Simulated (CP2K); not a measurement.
# PM6 run of C3H3FO (SMILES F/C=C1\CO1)

What is the vertical ionisation energy of C3H3FO at PM6? Input form: an ASE script.

The results are computed with CP2K 2026.2.

2 further runs of the same task are left out: 2 set aside as unsound or not needed.

### 1 The molecule

C3H3FO: 8 atoms, total charge 0, spin state singlet. SMILES: `F/C=C1\CO1`. The coordinates come from a GFN2-xTB relaxation.

Bond lengths: F1–C2 1.349 Å, C2–C3 1.307 Å, C3–C4 1.438 Å, C3–O5 1.343 Å, C4–O5 1.432 Å, C2–H6 1.077 Å, C4–H7 1.083 Å, C4–H8 1.083 Å. Some angles: F1–C2–C3 120.5°, C2–C3–C4 156.4°, C2–C3–O5 141.7°, C4–C3–O5 61.9°, C3–C4–O5 55.8°, C3–O5–C4 62.4°, F1–C2–H6 113.5°, C3–C2–H6 126.0°, C3–C4–H7 119.8°, C3–C4–H8 119.8°.

### 2 Energy and forces at PM6

File molecule.xyz:

```xyz
8

F     -1.411870    -0.448280     1.707870
C     -0.917460     0.530120     0.920840
C     -0.042570     0.253840    -0.010480
C      0.822330    -0.580060    -0.801030
O      0.688660     0.834590    -0.975180
H     -1.315060     1.505310     1.147800
H      1.770710    -0.909450    -0.394120
H      0.405260    -1.186070    -1.595700
```

File run.py:

```python
import numpy as np
from ase.io import read
from ase.calculators.cp2k import CP2K

atoms = read("molecule.xyz")
atoms.set_cell([19.2, 18.7, 19.3])
atoms.center()
inp = """
&FORCE_EVAL
    METHOD QS
    &DFT
        CHARGE 0
        MULTIPLICITY 1
        &QS
            METHOD PM6
            EPS_DEFAULT 1.0E-10
            &SE
                &COULOMB
                    CUTOFF [angstrom] 50
                    RC_RANGE [angstrom] 0
                &END COULOMB
                &EXCHANGE
                    CUTOFF [angstrom] 50
                    RC_RANGE [angstrom] 0
                &END EXCHANGE
            &END SE
        &END QS
        &POISSON
            PERIODIC NONE
            POISSON_SOLVER ANALYTIC
        &END POISSON
        &SCF
            SCF_GUESS ATOMIC
            EPS_SCF 1.0E-07
            MAX_SCF 100
            ADDED_MOS 8
            &DIAGONALIZATION
                ALGORITHM STANDARD
            &END DIAGONALIZATION
            &MIXING
                METHOD DIRECT_P_MIXING
                ALPHA 0.4
            &END MIXING
        &END SCF
        &PRINT
            &MOMENTS
                PERIODIC F
                REFERENCE COM
                MAX_MOMENT 1
            &END MOMENTS
            &MO ON
                ENERGIES T
                OCCUPATION_NUMBERS T
                NDIGITS 6
                &EACH
                    QS_SCF 0
                &END EACH
                ADD_LAST NUMERIC
            &END MO
            &HIRSHFELD OFF
            &END HIRSHFELD
        &END PRINT
    &END DFT
    &SUBSYS
    &END SUBSYS
&END FORCE_EVAL
"""
cp2k = CP2K(command="cp2k.psmp -s", label="gas", inp=inp, basis_set=None, basis_set_file=None, potential_file=None, pseudo_potential=None, xc=None, cutoff=None, max_scf=None, charge=None, uks=False,
            force_eval_method=None, print_level="LOW", poisson_solver=None, stress_tensor=False)
atoms.calc = cp2k
print("E / eV:", round(atoms.get_potential_energy(), 6))
forces = atoms.get_forces()
print(np.array2string(forces, precision=5, suppress_small=True))
print("largest force / (eV/A): %.4f" % np.linalg.norm(forces, axis=1).max())
```

On the command line:

```
$ OMP_NUM_THREADS=1 python run.py
```

The program printed:

```text
E / eV: -1168.099794
[[ 0.33604  0.36206 -0.4644 ]
 [-0.90594  0.15133  0.99173]
 [-1.45714 -0.90738  1.86724]
 [ 0.74418 -2.74181 -0.20462]
 [ 1.07839  3.41235 -2.01084]
 [-0.15856  0.14086  0.14871]
 [ 0.31441 -0.17885 -0.04476]
 [ 0.04862 -0.23855 -0.28306]]
largest force / (eV/A): 4.1049
```

gas.out, shortened:

```text
CP2K| version string:                                       CP2K version 2026.2
[...]
 GLOBAL| Method name                                                        CP2K
[...]
 GLOBAL| Run type                                                   ENERGY_FORCE
[...]
 *** WARNING in qs_kind_types.F:2264 :: Information provided in the input ***
 *** file regarding BASIS for KIND <F> will be ignored!                   ***
 *** WARNING in qs_kind_types.F:2264 :: Information provided in the input ***
 *** file regarding BASIS for KIND <C> will be ignored!                   ***
 *** WARNING in qs_kind_types.F:2264 :: Information provided in the input ***
 *** file regarding BASIS for KIND <O> will be ignored!                   ***
 *** WARNING in qs_kind_types.F:2264 :: Information provided in the input ***
 *** file regarding BASIS for KIND <H> will be ignored!                   ***
[...]
  *** SCF run converged in    23 steps ***
[...]
 SE_DIPOLE| Moment [Debye]         -0.54547379       0.78326138       0.43913280
 SE_DIPOLE| Derivative [a.u.]       0.00000000       0.00000000       0.00000000
 ENERGY| Total FORCE_EVAL ( QS ) energy [hartree]            -42.926879420900406
[...]
```

It took 0.75 s on 1 thread of Arm Neoverse V2, shared host.

### 3 The doublet cation

molecule.xyz is that of step 2.

File cp2k_ase.py:

```python
import numpy as np
from ase.io import read
from ase.calculators.cp2k import CP2K

atoms = read("molecule.xyz")
atoms.set_cell([19.2, 18.7, 19.3])
atoms.center()
template = """
&FORCE_EVAL
 METHOD QUICKSTEP
 &DFT
  CHARGE 1
  MULTIPLICITY 2
  UNRESTRICTED_KOHN_SHAM T
  # Quickstep
  &QS
   METHOD PM6
   EPS_DEFAULT 1.0E-10
   &SE
    &COULOMB
     CUTOFF [angstrom] 50
     RC_RANGE [angstrom] 0
    &END COULOMB
    &EXCHANGE
     CUTOFF [angstrom] 50
     RC_RANGE [angstrom] 0
    &END EXCHANGE
   &END SE
  &END QS
  # no periodic images
  &POISSON
   PERIODIC NONE
   POISSON_SOLVER ANALYTIC
  &END POISSON
  &SCF
   SCF_GUESS ATOMIC
   EPS_SCF 1.0E-07
   MAX_SCF 40
   &OT
    MINIMIZER CG
    PRECONDITIONER FULL_SINGLE_INVERSE
   &END OT
   &OUTER_SCF
    EPS_SCF 1.0E-07
    MAX_SCF 8
   &END OUTER_SCF
  &END SCF
  &PRINT
   &MOMENTS
    PERIODIC F
    REFERENCE COM
    MAX_MOMENT 1
   &END MOMENTS
   &MO_CUBES
    NLUMO 5
    NHOMO -1
    WRITE_CUBE F
   &END MO_CUBES
   &HIRSHFELD OFF
   &END HIRSHFELD
  &END PRINT
 &END DFT
 # structure
 &SUBSYS
 &END SUBSYS
&END FORCE_EVAL
"""
calculator = CP2K(command="cp2k.psmp -s", label="qs", inp=template, basis_set=None, basis_set_file=None, potential_file=None, pseudo_potential=None, xc=None, cutoff=None, max_scf=None, charge=None, uks=False,
            force_eval_method=None, print_level="LOW", poisson_solver=None, stress_tensor=False)
atoms.calc = calculator
print("E / eV:", round(atoms.get_potential_energy(), 6))
forces = atoms.get_forces()
print(np.array2string(forces, precision=5, suppress_small=True))
print("largest force / (eV/A): %.4f" % np.linalg.norm(forces, axis=1).max())
```

On the command line:

```
$ OMP_NUM_THREADS=1 python cp2k_ase.py
```

The program printed:

```text
E / eV: -1158.57069
[[ 0.79885  1.14747 -1.17076]
 [-3.43584 -0.3809   3.98922]
 [ 1.64257 -0.61023 -1.72419]
 [ 0.8808  -3.41093 -0.20589]
 [-0.12925  3.44592 -0.64674]
 [-0.40242  0.74177  0.28793]
 [ 0.67328 -0.39263  0.04593]
 [-0.028   -0.54047 -0.5755 ]]
largest force / (eV/A): 5.2786
```

qs.out, shortened:

```text
CP2K| version string:                                       CP2K version 2026.2
[...]
 GLOBAL| Method name                                                        CP2K
[...]
 GLOBAL| Run type                                                   ENERGY_FORCE
[...]
 *** WARNING in qs_kind_types.F:2264 :: Information provided in the input ***
 *** file regarding BASIS for KIND <F> will be ignored!                   ***
 *** WARNING in qs_kind_types.F:2264 :: Information provided in the input ***
 *** file regarding BASIS for KIND <C> will be ignored!                   ***
 *** WARNING in qs_kind_types.F:2264 :: Information provided in the input ***
 *** file regarding BASIS for KIND <O> will be ignored!                   ***
 *** WARNING in qs_kind_types.F:2264 :: Information provided in the input ***
 *** file regarding BASIS for KIND <H> will be ignored!                   ***
[...]
  *** SCF run converged in    20 steps ***
[...]
 SE_DIPOLE| Moment [Debye]         -1.12698174      -0.83438008       1.47137724
 SE_DIPOLE| Derivative [a.u.]       0.00000000       0.00000000       0.00000000
 *** WARNING in qs_scf_post_se.F:140 :: Printing of MO cube files not ***
 *** implemented for Semi-Empirical method.                           ***
 ENERGY| Total FORCE_EVAL ( QS ) energy [hartree]            -42.576691285078056
[...]
```

Wall time 1.6 s (1 thread of Arm Neoverse V2, shared host).

### 4 Results

Level: PM6.

```
                                          quantity           value
                      singlet C3H3FO: total energy    -42.92688 Eh
                     singlet C3H3FO: dipole moment          1.05 D
                       singlet C3H3FO: HOMO energy        -9.97 eV
                       singlet C3H3FO: LUMO energy         0.45 eV
                     singlet C3H3FO: HOMO–LUMO gap        10.42 eV
                 singlet C3H3FO: heat of formation  -24.4 kcal/mol
                      doublet cation: total energy    -42.57669 Eh
                 doublet cation: heat of formation  195.3 kcal/mol
vertical ionisation energy (to the doublet cation)        9.529 eV
```

**Reading.** Removing an electron at fixed nuclei costs 9.53 eV (919 kJ/mol).
